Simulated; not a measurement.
**How far each method lies from UCCSDT(Q) for Ge–NH–Si⁺, doublet**

Geometry: that of the Ge–NH–Si, singlet, kept fixed.

```xyz
4

Ge    0.0000    0.3193    1.7783
N     0.0000    0.1855   -0.0919
Si    0.0000    0.3568   -1.7637
H     0.0000   -0.8616    0.0772
```

Basis cc-pVDZ. Correlated methods freeze the noble-gas cores and the filled d shells of p-block atoms, which leaves 13 electrons in 44 orbitals. R marks a restricted (for open shells ROHF) determinant, U an unrestricted one. No spin–orbit coupling is included, and no scalar relativity.

Full CI isn't at hand for all of this; UCCSDT(Q) serves as the reference, and is uncertain by about the last step of the cluster series.

- UHF ⟨S²⟩: 0.766
- T1 diagnostic (RCCSD): 0.0429
- largest doubles amplitude (RCCSD): 0.066
- T1 diagnostic (UCCSD): 0.0416

Problem. From what is known of these methods and the diagnostics, rank them by the size of their error in total energy against UCCSDT(Q) in cc-pVDZ, smallest first (an estimate: the text doesn't fix the numbers).
A. UHF
B. UCCSDT
C. UCCSD(T)
D. UMP2
E. UCCSD

Solution. B (4.3 kJ/mol), C (8.5 kJ/mol), E (43.2 kJ/mol), D (125.0 kJ/mol), A (877.3 kJ/mol).

All errors are against UCCSDT(Q) in cc-pVDZ. Within each family the higher level lies nearer, as is usual though not guaranteed.

Cost: 91 timed runs behind this (inputs of 4 atoms) needed 3.6 s to 13 min of wall time each (median 25 s), on one thread of Arm Neoverse V1. Among them: CCSD(T)/cc-pVDZ (10 runs), 19 to 71 s each; CCSDT(Q)/cc-pVDZ (10 runs), 56 s to 13 min each. The times give a sense of scale, and aren't a controlled comparison. The hosts were shared with other jobs. The program was a development build.
